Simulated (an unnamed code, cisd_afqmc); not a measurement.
Species: NH, charge 0, triplet. NH (SMILES [NH], triplet).
B3LYP-D3(BJ)/def2-TZVP minimum from the unnamed code:
```xyz
2

N      0.0000     0.0000    -0.1302
H      0.0000     0.0000     0.9116
```
Charge 0, spin multiplicity 3.

Atomisation energy term by term, kcal/mol (programs: unnamed code, cisd_afqmc). UHF or UKS for unpaired electrons; spin-orbit terms are left out. Correlated methods leave the cores frozen. Rows without X2C or -DK are non-relativistic. The Monte Carlo rows (phaseless AFQMC, CISD trial, step 0.005/hartree) carry one-sigma bars that omit the constraint's bias. Outlying blocks are dropped, and bars are widened where a walk drifts. Over all cases where full CI ran beside it in this data, AFQMC minus full CI had a median of +0.1 mEh and passed +0.4 mEh in a tenth of the cases. CBS(X,Y): correlation extrapolated as X^-3, Hartree-Fock from the larger set (Q,5: extrapolated as (X+1)exp(-9√X)). A bracket is a step between two methods taken in the basis named. 'core' is core correlation in cc-pwCVTZ, 'X2C' scalar relativity in cc-pVTZ-DK, both at CCSD(T). Full CI freezes restricted core orbitals, also for open shells; the composite that ends in it estimates full CI at the basis-set limit. Where a partner has so few electrons that a lower coupled-cluster level is exact, that level stands in.

| term | basis | kcal/mol |
|---|---|---|
| Hartree-Fock | CBS(cc-pVQZ,cc-pV5Z) | 51.22 |
| CCSD correlation | CBS(cc-pVQZ,cc-pV5Z) | 30.51 |
| (T) | CBS(cc-pVQZ,cc-pV5Z) | 1.14 |
| CCSDT(Q) - CCSD(T) | cc-pV5Z | 0.12 |
| FCI - CCSDT(Q) | cc-pVTZ | 0.06 |
| core correlation | cc-pwCVTZ | 0.15 |
| scalar relativity | X2C, cc-pVTZ-DK | -0.07 |
| minus zero-point energy | B3LYP-D3(BJ)/def2-TZVP, harmonic | -4.64 |
| sum: D0 |  | 78.5 |

The step beyond CCSD(T) by other levels: FCI in cc-pVDZ 0.19; CCSDTQ in cc-pVDZ 0.15; AFQMC/CISD in cc-pVDZ 0.08 ± 0.04; CCSDT(Q) in cc-pVDZ 0.15; FCI in cc-pVTZ 0.18; CCSDTQ in cc-pVTZ 0.12; AFQMC/CISD in cc-pVTZ 0.08 ± 0.03; CCSDT(Q) in cc-pVTZ 0.12; AFQMC/CISD in cc-pVQZ 0.11 ± 0.05; CCSDT(Q) in cc-pVQZ 0.12 kcal/mol.
